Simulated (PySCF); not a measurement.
Molecule: SMILES FC(O)(F)F, CHF3O.

Geometry:
```csv
atom,x (Å),y (Å),z (Å)
O1,0.767,0.211,-0.760
C2,-0.256,-0.151,0.022
F3,-0.836,0.899,0.611
F4,-1.155,-0.768,-0.719
F5,0.126,-0.976,1.003
H6,1.416,0.689,-0.227
```

Geometry PBE0-D3(BJ)/def2-SVP throughout; GIAO in PySCF 2.14, gas phase, one conformer, non-relativistic; equivalent atoms averaged; basis pcSseg-2.

(1) How do the shifts δ (against H2O, TMS, CFCl3 at the same level) depend on the functional? (ppm; last column core-seconds on shared hosts with different chips, so compare them loosely; the GGAs took longer than the global hybrids here, which isn't the general rule, and the cause wasn't traced)

(2) Which nucleus moves most, in ppm?

Results:

(1) 
```tsv
functional	kind	O1	C2	F3/F4/F5	H6	core-s
HF	Hartree–Fock	93.6	113.7	-34.3	3.68	5.2
LDA	LDA	130.7	141.1	-84.4	3.12	12
PBE	GGA	122.8	137.8	-85.2	2.94	15
BLYP	GGA	124.4	138.6	-83.8	2.99	14
BP86	GGA	121.2	137.5	-85.1	2.94	14
OPBE	GGA	114.9	132.5	-82.7	2.94	15
KT2	GGA	117.6	132.5	-94.3	2.96	15
KT3	GGA	114.6	130.8	-88.7	2.99	15
B97-D	GGA	117.1	134.1	-82.0	3.04	15
B3LYP	global hybrid	117.6	134.2	-68.8	3.17	9.7
PBE0	global hybrid	114.1	132.4	-67.0	3.14	9.8
mPW1PW91	global hybrid	113.5	132.5	-66.1	3.15	9.9
WP04	global hybrid	111.5	136.6	-63.1	3.59	9.8
B97-2	global hybrid	111.5	131.0	-68.0	3.15	9.9
BHandHLYP	global hybrid	108.8	126.9	-52.3	3.42	9.3
CAM-B3LYP	range-separated hybrid	117.9	134.4	-55.7	3.31	13
wB97X-D	range-separated hybrid	112.0	132.7	-59.2	3.18	21
LC-wPBE	range-separated hybrid	114.0	136.3	-43.0	3.29	18
```

(2) F3/F4/F5 (fluorine of an OCF3 group): from -94.3 ppm with KT2 to -34.3 ppm with HF. The smallest spread is 0.75 ppm, at H6. Proton shifts span only some 12 ppm, so a few tenths of a ppm matter as much there as several ppm in carbon.

Hardware used for the timed runs behind this: one thread of Arm Neoverse N1 or Arm Neoverse V1. The machines were shared with other jobs.
